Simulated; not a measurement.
System: 1T (CdI2-type) SnS₂. Method: r²SCAN-D4 (plane waves, PAW).

Rigid layers of the crystal as relaxed at this level are moved apart or together:

```
run   k mesh  layer repeat (Å)  energy against free layers (meV/Å²)  gap on the mesh (eV)
---  -------  ----------------  -----------------------------------  --------------------
1    12×12×6               5.6                               -10.78                 1.352
2    12×12×6              5.75                               -12.92                 1.545
3    12×12×6               5.9                               -13.89                 1.725
4    12×12×6               6.1                               -13.96                 1.883
5    12×12×6               6.4                               -12.63                 1.918
6    12×12×6               6.9                                -9.32                 1.939
7    12×12×4               7.9                                -4.41                 1.967
8    12×12×4               9.9                                -1.19                 1.977
```

The lowest energy of these points lies at a layer repeat of 6.10 Å.

Spin–orbit coupling is not included.
